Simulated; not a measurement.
Input for the program: R-wB97M-V/def2-TZVPPD on C2H4 (SMILES C=C). Files ending in .json are basis or fitting sets from the Basis Set Exchange.

Input:
```yaml
crystal:
  periodic: [false, false, false]
  atoms:
    - {symbol: C, position_ang: [-0.03225507, 0.66755394, 0.03665717]}
    - {symbol: C, position_ang: [-0.07813684, -0.65584861, 0.00335172]}
    - {symbol: H, position_ang: [0.58370793, 1.23466737, -0.65075066]}
    - {symbol: H, position_ang: [-0.61179920, 1.23759175, 0.75271224]}
    - {symbol: H, position_ang: [-0.69655315, -1.21954141, 0.69125083]}
    - {symbol: H, position_ang: [0.49840603, -1.22846040, -0.71310154]}
basis:
  gaussian:
    orbitals: def2-TZVPPD.json
hamiltonian:
  xc: {name: wB97M-V}
scf: {lower_state_search: off}
```

It printed:

```
WARN dft: RAYON_NUM_THREADS=1 ignored (pool sized by the plan → 1); use --threads N
Functional definition: wB97M-V
these checks for a lower state are left out or cut short: stability, starts, cluster_reference, orbital_swaps, neighbouring_geometries, increment
integrals: 0.04 GiB planned
584 factors; their error is unknown
integrals: 0.07 GiB planned
198 factors; integrals over basis functions are off by at most 2.2e-5 eV
mean field: 0.53 GiB planned
mean field evaluation 1: about -2135.3481 eV, gradient 3.4e1 eV
mean field evaluation 2: about -2136.7634 eV, gradient 2.3e1 eV
mean field evaluation 4: about -2137.9598 eV, gradient 1.1e-1 eV
mean field evaluation 8: about -2137.9507 eV, gradient 5.3e-2 eV
mean field evaluation 16: about -2137.9507 eV, gradient 9.2e-6 eV
mean field -2137.95066702 eV, -78.5682378578 hartree, gradient 9.2e-6 eV, S^2 0.000000; 0 other end points of the search recorded, 0 dependent functions left out
reference -2137.95070569 eV, -78.5682392792 hartree; 8, 8 occupied and 134, 134 virtual orbitals, 584 factors
Total energy: -2137.95070569 eV, -78.5682392792 hartree
Checks for a lower state left out: stability, starts, cluster_reference, orbital_swaps, neighbouring_geometries, increment
```

The calculation finished and met its thresholds.

Cost: around 2.0 core-seconds (rough).
